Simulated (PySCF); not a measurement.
# Magnetisability: `[H]/N=C\OCC`, C$_{3}$H$_{7}$NO

Geometry (Å), atoms numbered from 1 in this order:
```xyz
12

C    -1.800    0.277    0.020
C    -0.396   -0.300    0.060
O     0.527    0.764   -0.143
C     1.836    0.476   -0.146
N     2.449   -0.602    0.004
H    -2.527   -0.516    0.171
H    -1.919    1.024    0.800
H    -1.982    0.749   -0.942
H    -0.269   -1.054   -0.729
H    -0.205   -0.772    1.034
H     2.411    1.382   -0.312
H     1.876   -1.428    0.158
```

The calculation used GIAO X3LYP/pcseg-1 magnetisability, rotational g tensor and spin-rotation constants, non-relativistic, gas phase (PySCF 2.14.0). Geometry: GFN2-xTB.

Problem. What are the magnetisability and the molar susceptibility?

Solution. Isotropic -783 × 10⁻³⁰ J/T², or -47.1 × 10⁻⁶ cm³/mol; principal values -865, -763, -720 × 10⁻³⁰ J/T², anisotropy 129 × 10⁻³⁰ J/T² (root of half the summed squared differences of the principal values). The susceptibility is in cgs units.

Problem. Split it along the inertial axes a, b, c into diamagnetic and paramagnetic parts about the centre of mass, with the quadrupole moment.

Solution. 
```
axis  χ (10⁻⁶ cm³/mol)  diamagnetic (10⁻⁶ cm³/mol)  paramagnetic (10⁻⁶ cm³/mol)  summed x² of all electrons (Å²)  quadrupole Θ (D Å)
   a             -45.9                      -137.3                         91.4                            110.0               -6.73
   b             -43.4                      -507.7                        464.3                             22.6               +4.97
   c             -52.1                      -562.5                        510.4                              9.7               +1.76
```
Anisotropies 2χaa − χbb − χcc = +3.6 and 2χbb − χaa − χcc = +11.2 × 10⁻⁶ cm³/mol. Θ is traceless in Buckingham's convention.

Problem. And the rotational g tensor?

Solution. 
```
axis  rotational constant (GHz)        g  nuclear part  electronic part
   a                    17.9028  -0.0665        0.7020          -0.7685
   b                     2.8036  -0.0228        0.5887          -0.6116
   c                     2.5002  -0.0079        0.5916          -0.5995
```
Asymmetric top; isotopes 12C, 1H, 14N, 16O; no vibrational averaging.

Run time: a run of the PySCF calculation behind this (12 atoms in its input) needed 7.6 s on one thread of Arm Neoverse V1, with a peak memory of 0.51 GiB. The host was shared with other jobs, which can slow a run.
